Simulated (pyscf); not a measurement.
A first-order saddle from PySCF, ωB97X-D3(BJ)/def2-SVP:

```
C
H 1 1.0896
H 1 1.0913 2 119.52
S 1 1.6583 2 116.07 3 -160.58
H 4 1.3493 1 101.92 2 161.75
H 4 1.8441 5 90.39 1 -98.71
Zn 6 1.7911 4 102.78 5 70.64
H 7 1.5598 6 124.08 4 -86.20
H 7 1.5886 8 156.36 6 -135.08
```

Surface: singlet, charge 0. Lowest wavenumbers (cm⁻¹): 862i, 80, 204, 399, 406.

Problem. Which two sides does it connect, and which bonds change?

Solution. HS–CH₂–ZnH (SMILES S[CH2][ZnH]) + H₂ (SMILES [H][H]) ⇌ H₃C–SH (SMILES CS) + ZnH₂ (SMILES [ZnH2]), read from left to right: C–Zn, H–Zn and H–H broken, C–H and two H–Zn formed (the hydrogen on zinc moves to carbon, and both atoms of H₂ end on zinc). At ωB97M-D3(BJ)/def2-TZVP it lies +67.1 kcal/mol from the left side and +77.4 kcal/mol from the right (each side as separated species at their lowest minima found). On the product side the descent ends in an adduct with a S–Zn contact (not fully relaxed), 9.1 kcal/mol under the separated species and 85.9 kcal/mol under the saddle at ωB97X-D3(BJ)/def2-TZVP. HS–CH₂–ZnH lies 38.1 kcal/mol over its isomer H₃C–Zn–SH (electronic energy, ωB97M-D3(BJ)/def2-TZVP). One saddle was located; it need not be the lowest between these sides. Elements up to Kr have no core potential and no relativistic terms here.
